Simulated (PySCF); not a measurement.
Several orderings of computed values.

Species are written as SMILES; each is one conformer at its optimised geometry, gas phase, non-relativistic unless stated; the electronic structure was computed with PySCF and density fitting.

Dipoles, sizes and rotational constants follow the conformer. The torsions of the flexible species, by atom-mapped SMILES:
- `[CH2:1]=[CH:2][Si@@H:3]([NH:4][CH2:5][SiH3:6])[C:7]([F:8])([F:9])[F:10]`: C1–C2–Si3–N4 107°, C2–Si3–N4–C5 -60°, Si3–N4–C5–Si6 -92°, C2–Si3–C7–F8 -42°
- `[cH:1]1[cH:2][cH:3][c:4]([CH2:5][n:6]2[cH:7][cH:8][n:9][n:10]2)[cH:11][cH:12]1`: C3–C4–C5–N6 65°, C4–C5–N6–C7 69°
- `[cH:1]1[cH:2][c:3]2[cH:4][n:5][n:6][n:7]2[cH:8][c:9]1[CH:10]1[CH2:11][CH2:12]1`: C8–C9–C10–C11 33°
- `[CH3:1][n:2]1[cH:3][c:4](-[c:5]2[cH:6][cH:7][cH:8][cH:9][cH:10]2)[n:11][n:12]1`: C3–C4–C5–C6 0°
- `[CH2:1]=[CH:2][C:3](=[O:4])[SiH2:5][N:6]([SiH3:7])[SiH3:8]`: C1–C2–C3–O4 178°, C2–C3–Si5–N6 -178°, C3–Si5–N6–Si7 174°
- `[CH3:1][c:2]1[cH:3][cH:4][cH:5][cH:6][c:7]1-[n:8]1[cH:9][n:10][cH:11][n:12]1`: C6–C7–N8–C9 36°
- `[F:1][C:2]([F:3])([F:4])[Si@@:5]1([CH2:6][SiH3:7])[CH2:8][CH2:9][NH:10]1`: F1–C2–Si5–C6 -75°, C2–Si5–C6–Si7 63°
- `[O:1]=[C:2]=[N:3][c:4]1[cH:5][cH:6][cH:7][cH:8][c:9]1[F:10]`: C2–N3–C4–C5 180°

The conformers of `CN1[SiH2]C(=O)[SiH2][C@H]1[SiH3]` and `C=NC1=CCS(=O)(=O)CC1` aren't listed.

Question: Rank by dipole moment, highest first (PBE0/pcSseg-1 at GFN2-xTB geometries).
A. `C=CC(=O)[SiH2]N([SiH3])[SiH3]` (C3H11NOSi3)
B. `Cc1ccccc1-n1cncn1` (C9H9N3)
C. `O=NF` (FNO)
D. `c1cc2cnnn2cc1C1CC1` (C9H9N3)
E. `Cn1cc(-c2ccccc2)nn1` (C9H9N3)
F. `C=C[Si@@H](NC[SiH3])C(F)(F)F` (C4H10F3NSi2)
G. `c1ccc(Cn2ccnn2)cc1` (C9H9N3)

Answer: D (5.47 D), G (4.64 D), E (4.37 D), A (3.65 D), F (3.30 D), B (2.82 D), C (1.36 D).

Q: By how much do the two ends of that ranking differ?

A: By 4.11 D, between `c1cc2cnnn2cc1C1CC1` and `O=NF` (nitrosyl fluoride).

Question: Rank by HOMO–LUMO gap, highest first (PBE0/pcSseg-1 at GFN2-xTB geometries).
A. `Cn1cc(-c2ccccc2)nn1` (C9H9N3)
B. `c1ccc(Cn2ccnn2)cc1` (C9H9N3)
C. `c1cc2cnnn2cc1C1CC1` (C9H9N3)
D. `FC(F)(F)[Si@@]1(C[SiH3])CCN1` (C4H10F3NSi2)
E. `O=NF` (FNO)
F. `C=NC1=CCS(=O)(=O)CC1` (C6H9NO2S)
G. `CN1[SiH2]C(=O)[SiH2][C@H]1[SiH3]` (C3H11NOSi3)

Answer: D (7.07 eV), B (6.79 eV), E (6.38 eV), A (5.70 eV), F (5.36 eV), C (4.99 eV), G (4.28 eV).

Q: By how much do the two ends of that ranking differ?

A: By 2.79 eV, between `FC(F)(F)[Si@@]1(C[SiH3])CCN1` and `CN1[SiH2]C(=O)[SiH2][C@H]1[SiH3]`.

Question: Rank by HOMO energy, lowest first (PBE0/pcSseg-1 at GFN2-xTB geometries).
A. `c1ncn(n1)-c1ccccc1C` (C9H9N3)
B. `O=NF` (FNO)
C. `c1ccc(Cn2ccnn2)cc1` (C9H9N3)
D. `c1cc2cnnn2cc1C1CC1` (C9H9N3)
E. `CN1[SiH2]C(=O)[SiH2][C@H]1[SiH3]` (C3H11NOSi3)

Answer: B (-9.76 eV), C (-7.49 eV), A (-7.10 eV), D (-6.39 eV), E (-6.14 eV).

Q: Give the two extremes of that set in hartree.

A: `O=NF` (nitrosyl fluoride): -0.359 Eh; `CN1[SiH2]C(=O)[SiH2][C@H]1[SiH3]`: -0.226 Eh.

Question: Rank by smallest rotational constant, lowest first (GFN2-xTB).
A. `O=NF` (FNO)
B. `CN1C=C(C2=CC=CC=C2)N=N1` (C9H9N3)
C. `O=C=Nc1ccccc1F` (C7H4FNO)
D. `c1(C)[p-]c([SiH3])cc1` ([C5H8PSi]-)
E. `Cc1ccccc1-n1cncn1` (C9H9N3)

Answer: B (0.442 GHz), E (0.558 GHz), C (0.726 GHz), D (0.914 GHz), A (10.642 GHz).

Run times: 12 timed runs behind this (PBE0/pcSseg-1 NMR shielding; inputs of 3 to 21 atoms) needed 1.9 s to 2.9 min of wall time each (median 88 s), on one thread of various AMD EPYC, Arm Neoverse and Intel Xeon processors (where recorded). Some hosts were shared with other jobs.
